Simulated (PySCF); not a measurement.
Predicted microwave data (PBE0-D3(BJ)/def2-SVP geometry optimisation, gas phase (PySCF 2.14.0)) for one isomer of C4H6F2:

| Item | Value |
| --- | --- |
| Rotational constants | A = 4882, B = 3835, C = 2611 MHz |
| Dipole components | \|μa\| = 1.35 D, \|μb\| = 1.97 D, \|μc\| = 1.36 D |
| Inertial defect | -41.71 u·Å² |
| κ | 0.08 |

Question: Which candidate fits, each taken in the one conformer that was computed?
A. `[CH2:1]=[CH:2][CH2:3][CH:4]([F:5])[F:6]` with C1–C2–C3–C4 -122°, C2–C3–C4–F5 -60°
B. `[F:1][C@@H:2]1[CH2:3][CH2:4][C@@H:5]1[F:6]` with F1–C2–C3–C4 -143°, C2–C3–C4–C5 22°, C3–C4–C5–F6 89°, F1–C2–C5–C4 144°
C. `[CH3:1]/[CH:2]=[C:3](/[F:4])[CH2:5][F:6]` with C2–C3–C5–F6 -1°
D. `[CH3:1]/[CH:2]=[CH:3]\[CH:4]([F:5])[F:6]` with C2–C3–C4–F5 70°
E. `[CH3:1][C@H:2]([F:3])/[CH:4]=[CH:5]\[F:6]` with C1–C2–C4–C5 -110°
F. `[CH3:1][CH2:2][CH:3]=[C:4]([F:5])[F:6]` with C1–C2–C3–C4 -118°

Answer: B. It is F[C@@H]1CC[C@@H]1F, an asymmetric top, point group C1. The candidates at the same level (rigid rotor, commonest isotopes):

| SMILES | A (MHz) | B (MHz) | C (MHz) | μa (D) | μb (D) | μc (D) | Δ (u·Å²) | point group | rotor |
| --- | --- | --- | --- | --- | --- | --- | --- | --- | --- |
| C=CCC(F)F | 8086 | 1950 | 1676 | 1.69 | 0.63 | 0.47 | -20.05 | C1 | near-prolate asymmetric top |
| C/C=C\C(F)F | 6976 | 2240 | 1867 | 2.36 | 0.56 | 0.74 | -27.38 | C1 | asymmetric top |
| CCC=C(F)F | 7946 | 1885 | 1659 | 1.34 | 0.35 | 0.26 | -26.98 | C1 | near-prolate asymmetric top |
| C/C=C(/F)CF | 3859 | 3410 | 1852 | 0.10 | 0.01 | 0.03 | -6.35 | near Cs | asymmetric top |
| C[C@H](F)/C=C\F | 6371 | 2038 | 1869 | 0.71 | 1.08 | 1.24 | -56.81 | C1 | near-prolate asymmetric top |
| F[C@@H]1CC[C@@H]1F | 4882 | 3835 | 2611 | 1.35 | 1.97 | 1.36 | -41.71 | C1 | asymmetric top |

`C[C@H](F)/C=C\F` has B 47 % too low; `C/C=C\C(F)F` has A 43 % too high; `C=CCC(F)F` has A 66 % too high; `CCC=C(F)F` has A 63 % too high; `C/C=C(/F)CF` has C 29 % too low. No structure here is proved a minimum.

Cost: 6 timed runs behind this (PBE0-D3(BJ)/def2-SVP geometry optimisation; inputs of 12 atoms) took 29 to 74 s of wall time each (median 41 s), on one thread of various Arm Neoverse and Intel Xeon processors (where recorded). Some hosts were shared, so the times are rough.
